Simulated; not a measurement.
The first iterations of a band of FH3Si (5 atoms, charge 0, multiplicity 1).

The calculation used RKS PBE-D4/def2-mTZVP.

```json
{"movable images": "5", "climbing image": "yes", "spring": "5.0 eV/Å²", "optimiser": "quadratic models (default)", "start path": "through a guess of the saddle point", "force threshold": "0.05 eV/Å", "iteration limit": "60", "end points": "relaxed"}
```

First end point:

```xyz
5
Properties=species:S:1:pos:R:3
Si 0.248 -0.011 0.175
H 0.236 0.008 1.668
H 1.652 0.008 -0.333
F -0.518 1.318 -0.366
H -0.472 -1.216 -0.334
```

Last end point:

```xyz
5
Properties=species:S:1:pos:R:3
Si 0.083 -0.014 -0.898
H 1.040 -0.241 1.369
H 1.513 0.070 0.851
F -0.780 1.324 -0.480
H -0.710 -1.032 -0.031
```

| iteration | highest image above the first end (eV) | largest band force component (eV/Å) |
| --- | --- | --- |
| 1 | 4.269 | 6.526 |
| 2 | 3.107 | 3.515 |
| 3 | 2.854 | 4.243 |

Task: Does the band converge within its limit, and where does its top end?

Result: It converged. It ended after 10 iterations with the highest image 2.706 eV above the first end. A vibrational analysis at the climbing image gives one clearly imaginary mode, 1101i cm⁻¹: a first-order saddle point. The orbitals stay closed-shell, which can raise the energy where a bond breaks towards radicals; this wasn't checked here.

Run time: 20 s on 1 thread of Intel(R) Xeon(R) 6975P-C (Granite Rapids) (shared host), peak memory 0.12 GiB.
